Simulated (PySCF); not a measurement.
Run record for `FC1(Cl)C=C1`: PBE0/def2-SVPD, grid level 4, fitting basis def2-universal-jkfit, full TDDFT, 3 singlets.

Method: TDDFT PBE0/def2-SVPD, vertical, gas phase, core orbitals frozen in the response (PySCF 2.14.0, density-fitted response routines). Geometry: GFN2-xTB. A driver script takes a list of jobs; this job's settings line and coordinates (Å) are shown.

Command:
```bash
OMP_NUM_THREADS=1 python probes_run.py task.json out
```

Input:
```
{"job": {"kind": "uv", "xc": "PBE0", "basis": "def2-SVPD", "nstates": 3, "ntriplets": 2, "tda": false, "grid": 4, "scf": {"aux": "def2-universal-jkfit"}}, "charge": 0, "multiplicity": 1}
F      1.181471    -0.709543     1.201987
C      0.612700    -0.170381     0.081534
Cl     1.855015     0.001330    -1.164483
C     -0.520507     0.759414     0.202872
C     -0.795942    -0.446907    -0.238705
H     -0.833241     1.737364     0.475925
H     -1.496162    -1.166372    -0.586206
```

Task: What does the run print?

Result: 
```
final grid: 174768 points
cycle   1  E = -674.7520409252  dE =  8.098e-01  |g| = 4.898e-01  |ddm| = 3.986e+00
cycle   2  E = -674.7098404510  dE =  4.220e-02  |g| = 7.133e-01  |ddm| = 1.439e+00
cycle   3  E = -674.8000532989  dE = -9.021e-02  |g| = 5.617e-02  |ddm| = 8.305e-01
cycle   4  E = -674.8007156081  dE = -6.623e-04  |g| = 1.655e-02  |ddm| = 9.789e-02
cycle   5  E = -674.8007708615  dE = -5.525e-05  |g| = 6.730e-03  |ddm| = 3.215e-02
cycle   6  E = -674.8007811204  dE = -1.026e-05  |g| = 1.467e-03  |ddm| = 1.353e-02
cycle   7  E = -674.8007815737  dE = -4.534e-07  |g| = 2.487e-04  |ddm| = 2.796e-03
cycle   8  E = -674.8007815876  dE = -1.390e-08  |g| = 9.765e-05  |ddm| = 5.543e-04
cycle   9  E = -674.8007815904  dE = -2.736e-09  |g| = 1.477e-05  |ddm| = 2.155e-04
cycle  10  E = -674.8007815904  dE = -5.764e-11  |g| = 4.403e-06  |ddm| = 3.904e-05
converged SCF energy = -674.8007815904

Static polarisability (au): isotropic 46.918, principal 40.534 44.340 55.880

Singlet excitations
state   eV       nm        f      main configurations
  1   5.6780    218.4   0.00357   H->L 0.97
  2   6.6858    185.4   0.01334   H-1->L 0.91
  3   7.1859    172.5   0.00034   H->L+1 0.91

Triplet excitations (Tamm-Dancoff, eV): 4.7266 5.2632
```

H and L stand for HOMO and LUMO; the number after each pair is its weight.

Task: How does the lowest singlet excitation compare with the HOMO–LUMO gap?

Result: HOMO -8.24 eV and LUMO -0.95 eV give a gap of 7.29 eV; S1 at 5.68 eV lies 1.61 eV below it.

Task: Give the mean polarisability as a volume in Å³, and the ratio of the largest to the smallest principal value.

Result: 46.918 au × 0.148185 = 6.95 Å³; 55.880/40.534 = 1.38.

In short: SCF converged in 10 cycles with 126 basis and 466 fitting functions; HOMO -8.24 eV, LUMO -0.95 eV; lowest singlet 5.68 eV; lowest triplet 4.73 eV (Tamm–Dancoff); mean polarisability 46.9 au.

Task: Estimate the wall time. Hardware: one thread, Intel Xeon Platinum 8259CL at 2.50 GHz (x86_64), no GPU, shared host with 96 logical CPUs at a one-minute load of 9.7. And the peak memory of the process?

Result: About 19 s (density and orbital grids were written too), with 0.58 GiB resident at the peak, the Python interpreter and its libraries included.
